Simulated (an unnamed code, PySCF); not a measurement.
The pair A = NH3 (SMILES N) (first 4 atoms), B = NH3 (SMILES N); geometry from B3LYP-D3(BJ)/def2-TZVP.
(charge 0, multiplicity 1):
```
atom    x (Å)    y (Å)    z (Å)
----  -------  -------  -------
N     -0.2029  -0.0362   0.2507
H      0.0198   0.1317   1.2308
H      0.6132  -0.4550  -0.1813
H     -0.3397   0.8660  -0.1911
N     -0.0804   0.0749   3.4659
H     -0.9030  -0.5153   3.4090
H      0.6192  -0.4267   4.0009
H     -0.3335   0.9020   3.9942
```

Cores are frozen in the correlated methods. CBS(a, b) extrapolates the correlation energy as X⁻³ and adds the Hartree–Fock energy of set b.

Codes used: the unnamed code with Gaussian orbitals; PySCF for the dispersion terms.

The monomers are drawn apart, rigid, along the line of their centres of mass. Counterpoise-corrected interaction energies (kcal/mol):

| level | R = 4.164 Å | R = 5.060 Å |
|---|---|---|
| PBE/def2-TZVPPD | -1.6501 | -0.6826 |
| PBE-D3(BJ)/def2-TZVPPD | -1.8786 | -0.7631 |
| wB97M-V/def2-TZVPPD | -1.6813 | -0.7201 |
| CCSD(T)/CBS(aug-cc-pVDZ, aug-cc-pVTZ) | -1.7038 | -0.7168 |

Problem. R is the distance of the centres of mass. Find the local exponent m of E ∝ R⁻ᵐ between the two points.

Solution. 
m = ln(E₁/E₂)/ln(R₂/R₁): PBE/def2-TZVPPD 4.5; PBE-D3(BJ)/def2-TZVPPD 4.6; wB97M-V/def2-TZVPPD 4.4; CCSD(T)/CBS(aug-cc-pVDZ, aug-cc-pVTZ) 4.4. For scale, two fixed dipoles give m = 3, dipole and quadrupole 4, quadrupoles 5, and dispersion or dipole-induced dipole 6 at long range; at these distances several terms mix, and what is left of overlap and damping shifts m, so it need not match one of them.
